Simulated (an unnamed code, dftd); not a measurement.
Reaction: CH4N (SMILES [CH2]N, doublet) → CH4N- (SMILES [CH2-]N) (an electron is taken up)
Each species at its own B3LYP-D3(BJ)/def2-TZVP minimum (unnamed code).

Wanted: adiabatic electron affinity (0 K, harmonic B3LYP-D3(BJ) zero-point energies), positive where energy is released, in eV. Open shells are spin-unrestricted; no spin-orbit coupling. Correlated methods leave the cores frozen. Rows without X2C or -DK are non-relativistic. CBS(X,Y): correlation extrapolated as X^-3, Hartree-Fock from the larger set. A bracket is a step between two methods taken in the basis named. The functionals are non-relativistic, so their misses hold any scalar relativity. '+ core + X2C': CCSD(T) terms for core correlation (cc-pwCVTZ) and scalar relativity (cc-pVTZ-DK). def2-TZVPD holds few diffuse functions, which lowers the functionals' binding of the extra electron. Every value is negative: the anion lies above the relaxed radical plus a free electron, so it is at best metastable, and the numbers describe it as computed in these finite basis sets.

```tsv
level	program	adiabatic electron affinity (eV)	difference against the last row
PBE/def2-TZVPD	unnamed code	-0.65	-0.16
B3LYP-D3(BJ)/def2-TZVPD	unnamed code + dftd3	-0.64	-0.15
PBE0/def2-TZVPD	unnamed code	-0.80	-0.31
CCSD/aug-cc-pVDZ	unnamed code	-0.64	-0.15
CCSD/aug-cc-pVQZ	unnamed code	-0.62	-0.13
CCSD/CBS(aug-cc-pVTZ,aug-cc-pVQZ)	unnamed code	-0.61	-0.12
CCSD(T)/aug-cc-pVQZ	unnamed code	-0.49	0.00
CCSDT(Q)/aug-cc-pVDZ	unnamed code	-0.52	-0.03
CCSD(T)/CBS(aug-cc-pVTZ,aug-cc-pVQZ) + [CCSDT(Q) - CCSD(T)]/aug-cc-pVDZ + core + X2C	unnamed code	-0.49	0.00
```
